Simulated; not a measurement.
Input file:

```yaml
crystal:
  periodic: [false, false, false]
  atoms:
    - {symbol: Li, position_ang: [0.000000, 0.000000, 0.000000]}
    - {symbol: Be, position_ang: [0.000000, 0.000000, 8.622000]}
basis:
  gaussian: {orbitals: STO-3G}
total_charge: 1
magnetization: {spin_polarized: false}
correlation: {method: bccd, electrons: outside_noble_gas}
accuracy: high
output: {forces: true}
```

```sh
$ dft run in.yaml --threads 1 --pin off --events-out ev --progress --plain --max-ram 2393MiB
```

The program prints:

```
130 factors; integrals over basis functions are off by at most 5.6e-8 eV
mean field evaluation 1: about -584.7016 eV, gradient 5.2e-1 eV
mean field evaluation 2: about -584.7016 eV, gradient 5.2e-1 eV
mean field evaluation 4: about -584.7038 eV, gradient 1.8e-4 eV
mean field evaluation 8: about -584.7038 eV, gradient 1.5e-9 eV
mean field -584.70378452 eV, -21.4874677546 hartree, gradient 2.3e-8 eV, S^2 0.000000; 0 other end points of the search recorded, 0 dependent functions left out; unrestricted orbitals would lower it
mean field evaluation 16: about -584.7355 eV, gradient 4.5e-2 eV
2 core orbitals not correlated: weight in the atoms' cores, before any rotation towards them, 1.000 or more for the frozen orbitals, at most 0.000 for the correlated occupied ones
reference -584.70378452 eV, -21.4874677546 hartree; 1, 1 occupied and 7, 7 virtual orbitals, 130 factors
second order -0.64684983 eV of doubles, -0.00000000 eV of singles
cycle   1  -1.01331354 eV  change   -3.7e-1 eV  update   9.0e-2
cycle   2  -1.42230110 eV  change   -4.1e-1 eV  update   4.7e-2
cycle   3  -1.38839360 eV  change    3.4e-2 eV  update   3.0e-3
cycle   4  -1.39556249 eV  change   -7.2e-3 eV  update   1.3e-3
cycle   5  -1.39936984 eV  change   -3.8e-3 eV  update   3.9e-4
cycle   6  -1.39947077 eV  change   -1.0e-4 eV  update   9.5e-5
cycle   7  -1.39905061 eV  change    4.2e-4 eV  update   1.1e-4
cycle   8  -1.39883071 eV  change    2.2e-4 eV  update   5.3e-5
cycle   9  -1.39859049 eV  change    2.4e-4 eV  update   2.5e-5
cycle  10  -1.39862799 eV  change   -3.8e-5 eV  update   5.1e-6
cycle  11  -1.39863129 eV  change   -3.3e-6 eV  update   4.2e-7
cycle  12  -1.39863117 eV  change    1.2e-7 eV  update   3.6e-8
cycle  13  -1.39863118 eV  change   -1.1e-8 eV  update   2.4e-8
cycle  14  -1.39863124 eV  change   -5.7e-8 eV  update   3.3e-8
cycle  15  -1.39863151 eV  change   -2.7e-7 eV  update   2.0e-8
cycle  16  -1.39863134 eV  change    1.7e-7 eV  update   2.9e-8
cycle  17  -1.39863129 eV  change    4.5e-8 eV  update   6.7e-9
cycle  18  -1.39863129 eV  change   -1.2e-9 eV  update  7.7e-10
cycle  19  -1.39863130 eV  change   -3.3e-9 eV  update  5.0e-10
cycle  20  -1.39863129 eV  change    4.3e-9 eV  update  6.0e-10
cycle  21  -1.39863129 eV  change   1.9e-10 eV  update  6.0e-11
cycle  22  -1.39863129 eV  change  -5.4e-10 eV  update  7.9e-11
cycle  23  -1.39863129 eV  change  -9.6e-13 eV  update  5.9e-12
the calculation of the forces begins
Total energy: -586.10241581 eV, -21.5388665066 hartree
Atom 0 at     0.000000     0.000000     0.000000 Å, force     0.000000     0.000000     0.001149 eV/Å
Atom 1 at     0.000000     0.000000     8.622000 Å, force    -0.000000    -0.000000    -0.001149 eV/Å
Dipole moment:     0.000000     0.000000    -4.901532 e Å
```

Forces (eV/Å):
```
Li   0.000  0.000  0.001
Be   0.000  0.000 -0.001
```

Ran on 1 thread of Arm Neoverse N1, shared host: 0.21 s wall, 0.22 GiB peak host memory.
